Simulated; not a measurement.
The input, for the program:

```yaml
crystal:
  periodic: [false, false, false]
  atoms:
    - {symbol: Se, position_ang: [0.000000, 0.000000, 0.000000]}
    - {symbol: Mg, position_ang: [0.000000, 0.000000, 2.369500]}
basis:
  gaussian: {orbitals: def2-SVP}
total_charge: 1
magnetization: {spin_polarized: false, initial_magnetization: 3}
hamiltonian: {xc: pbe}
correlation: {active_space: {window: {electrons: 5, orbitals: 5}}}
```

```sh
$ dft run in.yaml --threads 1 --pin off --events-out ev --progress --plain --max-ram 2393MiB
```

(1) How does this run end?

Results:

(1) Refused. The input was made wrong on purpose (active space on a functional), so the run isn't a sound calculation of what was asked.
```
Error: invalid value for `correlation.active_space`: it starts from restricted Hartree–Fock orbitals; set hamiltonian.xc: hf without magnetization.spin_polarized
```

Run time: the run behind this (2 atoms in its input) lasted 0.03 s of wall time on one thread of Arm Neoverse V1. The host was shared with other jobs. The program was a development build.
